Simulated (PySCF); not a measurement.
# BH3F− (SMILES [H][B-]([H])([H])F): CCSDT/STO-6G

What is the vertical singlet–triplet gap of BH3F− at CCSDT/STO-6G? 

The calculation is run with PySCF 2.14.0.

8 further runs of the same task are left out: 8 set aside as unsound or not needed.

### Step 1. The structure to begin with

BH3F− has 5 atoms, charge -1, and is taken as a singlet. As SMILES, `[H][B-]([H])([H])F`. The coordinates come from a GFN2-xTB relaxation.

Bond lengths: B1–F2 1.447 Å, B1–H3 1.227 Å, B1–H4 1.228 Å, B1–H5 1.226 Å. Angles: F2–B1–H3 108.4°, F2–B1–H4 108.4°, F2–B1–H5 108.4°, H3–B1–H4 110.5°, H3–B1–H5 110.6°, H4–B1–H5 110.5°.

### Step 2. A single-point energy at CCSDT/STO-6G

File input.py:

```python
# [BFH3]-
from pyscf import gto, cc

mol = gto.Mole()
mol.atom = '''
B       -0.000350       0.000360      -0.057130
F        0.012500      -0.020940       1.389230
H        1.160070       0.011720      -0.454270
H       -0.590550       1.012650      -0.424140
H       -0.581670      -1.003790      -0.453700
'''
mol.max_memory = 1860
mol.verbose = 3
mol.basis = 'sto-6g'
mol.charge = -1
mol.build()

hf = mol.RHF()
hf.conv_tol = 1e-10
hf.kernel()
if not hf.converged:
    hf = hf.newton().run(hf.mo_coeff, hf.mo_occ)

mycc = cc.CCSDT(hf, frozen=2)
mycc.kernel()
e_final = mycc.e_tot
print(f'total energy: {e_final:.8f} hartree')
```

Run with:

```bash
$ OMP_NUM_THREADS=1 python input.py
```

The program printed:

```text
converged SCF energy = -125.235999913
_make_eris_incore_RCCSDT

WARN: A large `blksize` is being used, which may cause large memory consumption
      for storing contraction intermediates. If memory is sufficient, consider using
      `pyscf.cc.rccsdt_highm.RCCSDT` instead.

RCCSDT converged
E(RCCSDT) = -125.3122695681065   E_corr = -0.07626965510671795
E_corr(same-spin) = -0.00387425112355717
E_corr(oppo-spin) = -0.0723954039831608
total energy: -125.31226957 hartree
```

It took 1.4 s on 1 thread of Arm Neoverse N1, shared host; peak memory 0.12 GiB.

### Step 3. The triplet, same level

File run.py:

```python
from pyscf import gto, scf, cc

mol = gto.M(
    atom='''
B     -0.000350     0.000360    -0.057130
F      0.012500    -0.020940     1.389230
H      1.160070     0.011720    -0.454270
H     -0.590550     1.012650    -0.424140
H     -0.581670    -1.003790    -0.453700
''',
    basis='sto-6g',
    charge=-1,
    verbose=3,
    spin=2,
    max_memory=1860,
)

hf = scf.UHF(mol)
hf.conv_tol = 1e-10
hf.kernel()
if not hf.converged:
    hf = hf.newton().run(hf.mo_coeff, hf.mo_occ)

mycc = cc.CCSDT(hf, frozen=2)
mycc.kernel()
energy = mycc.e_tot
print('Final energy', energy)
```

Run with:

```bash
$ OMP_NUM_THREADS=1 python run.py
```

The program printed:

```text
WARN: HOMO 0.43325284457597 >= LUMO -0.304224365110168

WARN: HOMO 0.61118973792181 >= LUMO 0.384520403914087

WARN: HOMO 0.517401174435435 >= LUMO 0.397263745651199

WARN: HOMO 0.48165232295872 >= LUMO 0.456928208781311

converged SCF energy = -124.76216496248  <S^2> = 2.0060306  2S+1 = 3.0040177
_make_eris_incore_UCCSDT

WARN: A large `blksize_v_aaa` is being used, which may cause large memory consumption
      for storing contraction intermediates. If memory is sufficient, consider using
      `pyscf.cc.uccsdt_highm.UCCSDT` instead.

WARN: A large `blksize_v_aab` is being used, which may cause large memory consumption
      for storing contraction intermediates. If memory is sufficient, consider using
      `pyscf.cc.uccsdt_highm.UCCSDT` instead.

UCCSDT converged
E(UCCSDT) = -124.8210424154779   E_corr = -0.0588774529979793
E_corr(same-spin) = -0.00421831349094321
E_corr(oppo-spin) = -0.0546591395070361
Final energy -124.82104241547795
```

It took 2.9 s on 1 thread of Arm Neoverse N1, shared host; peak memory 0.1 GiB.

### Step 4. Results

Level: CCSDT/STO-6G, 2 core orbitals frozen.

```
                                                           quantity          value
                                              singlet: total energy  -125.31227 Eh
                       singlet: HOMO energy (Hartree–Fock orbitals)       -1.05 eV
                       singlet: LUMO energy (Hartree–Fock orbitals)       26.32 eV
     singlet: HOMO–LUMO gap (to an unbound level, set by the basis)       27.37 eV
               singlet: correlation energy (2 core orbitals frozen)      -76.3 mEh
                                             singlet: T1 diagnostic          0.006
                                              triplet: total energy  -124.82104 Eh
triplet: HOMO energy (Hartree–Fock orbitals) (highest over α and β)       12.16 eV
 triplet: LUMO energy (Hartree–Fock orbitals) (lowest over α and β)       14.34 eV
               triplet: correlation energy (2 core orbitals frozen)      -58.9 mEh
                         triplet: ⟨S²⟩ of the reference determinant          2.006
                                             triplet: T1 diagnostic          0.018
                   vertical energy of the triplet above the singlet      13.367 eV
```

**Reading.** At this shape the triplet lies 13.37 eV (308 kcal/mol) above the singlet. For an anion a state so high probably lies above electron detachment. In a minimal basis such a difference can be off by several eV, whatever the method. The HOMO (triplet) lies at positive energy, 12.16 eV: the electron is unbound at this level or held by a compact basis; values depend on the basis.
